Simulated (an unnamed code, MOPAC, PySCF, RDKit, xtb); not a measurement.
Complex: CH4 (SMILES C) (first 5 atoms) with C2H6 (SMILES CC); geometry from B3LYP-D3(BJ)/def2-TZVP, rigid monomers moved along the line of their centres of mass till C1···H9 is 4.20 Å.
(charge 0, multiplicity 1):
```csv
atom,x (Å),y (Å),z (Å)
C,-0.0275,0.0229,0.1292
H,-0.9849,-0.4955,0.0926
H,0.2673,0.3115,-0.8789
H,-0.1193,0.9120,0.7509
H,0.7267,-0.6383,0.5538
C,-0.3817,-0.6675,5.1532
C,0.4449,0.6149,5.1272
H,0.2153,-1.5173,5.4908
H,-0.7687,-0.9092,4.1619
H,-1.2352,-0.5757,5.8281
H,0.8308,0.8591,6.1190
H,-0.1513,1.4643,4.7874
H,1.2992,0.5230,4.4538
```

```tsv
level	interaction energy (meV)	cost
MMFF94	-8.0	-
UFF	-15.0	-
GFN-FF	-11.7	-
AM1	0.8	-
PM3	-2.3	-
PM6	-0.7	-
PM7	-17.2	-
GFN1-xTB	-10.5	-
GFN2-xTB	-11.3	-
HF/STO-3G (no counterpoise)	-0.1	-
HF/3-21G (no counterpoise)	-1.6	-
HF/6-31G*	0.1	-
HF/6-31G* (no counterpoise)	-1.4	-
HF/aug-cc-pVDZ	0.1	-
PBE/def2-TZVPPD	-4.7	×1
PBE-D3(BJ)/def2-TZVPPD	-14.6	×1
PBE-D4/def2-TZVPPD	-14.1	×1
BP86/6-31G* (no counterpoise)	4.4	-
r2SCAN/def2-TZVPPD	-3.2	×1
r2SCAN-D3(BJ)/def2-TZVPPD	-10.7	×1
r2SCAN-D4/def2-TZVPPD	-9.8	×1
B3LYP/3-21G (no counterpoise)	-0.2	-
B3LYP/6-31G*	2.8	-
B3LYP/6-31G* (no counterpoise)	0.5	-
B3LYP/6-311+G** (no counterpoise)	3.3	-
B3LYP/def2-TZVPPD	3.6	×1
B3LYP-D3(BJ)/def2-TZVPPD	-8.9	×1
B3LYP-D4/def2-TZVPPD	-8.1	×1
PBE0/def2-TZVPPD	-3.3	×1
PBE0-D3(BJ)/def2-TZVPPD	-13.5	×1
PBE0-D4/def2-TZVPPD	-12.8	×1
M06-2X/6-31G* (no counterpoise)	-9.1	-
wB97X-V/def2-TZVPPD	-9.8	×2
wB97M-V/def2-TZVPPD	-10.2	×3
MP2/6-31G*	-4.6	-
MP2/6-31G* (no counterpoise)	-6.8	-
MP2/aug-cc-pVDZ	-9.7	-
SCS-MP2/aug-cc-pVDZ	-7.4	-
CCSD/aug-cc-pVDZ	-8.6	-
CCSD(T)/aug-cc-pVDZ	-9.9	×8
```

The rows run from -17.2 (PM7) to 4.4 meV (BP86/6-31G* (no counterpoise)). In aug-cc-pVDZ the value moves HF 0.1, MP2 -9.7, CCSD -8.6, CCSD(T) -9.9, a shift of -10.0 from HF to CCSD(T). The dispersion term adds -9.9 in PBE-D3(BJ), -9.4 in PBE-D4, -7.4 in r2SCAN-D3(BJ). The 6 functionals in def2-TZVPPD without D3 or D4 span 13.9, from wB97M-V to B3LYP.

Monomers are frozen at their geometry in the pair; levels with a basis set take the counterpoise correction. Rows marked so take none. RDKit's UFF carries no charges.

Cores are frozen in the correlated methods. Rows in 3-21G, 6-311+G**, 6-31G*, STO-3G carry no dispersion term and start afresh at each structure (6-31G* with six Cartesian d functions). MP2/6-31G* freezes PySCF's default core. The state that AM1, PM3, PM6, PM7 reach isn't checked; PM7 holds dispersion and hydrogen-bond terms.

The values were computed with the unnamed code; MOPAC for AM1, PM3, PM6, PM7 (differences of heats of formation); PySCF for 3-21G rows, 6-311+G** rows, 6-31G* rows, STO-3G rows, the dispersion terms; RDKit for the force fields; xtb for the GFN methods. Values without a source in brackets are computed.

Costs are rough ratios of core time to PBE/def2-TZVPPD (about 6 s over the structures, on one shared machine); a dash marks a level with no comparable run of its own.
